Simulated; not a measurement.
hcp Be was calculated with PBE (PAW).

Settings: plane-wave cutoff 500 eV, 24×16×1 k mesh (along the axes of the cell as run), Fermi–Dirac smearing 0.1 eV, scalar-relativistic PAW data made under PBE.

Question: Estimate the surface energy of the (10-10) face and work function of the (10-10) face that the calculation returns.

Answer: 
- surface energy of the (10-10) face: 3.39 J/m²
- work function of the (10-10) face: 4.85 eV

The slab of 14 atoms is relaxed and unreconstructed.

Static lattice: no zero-point or thermal effects.
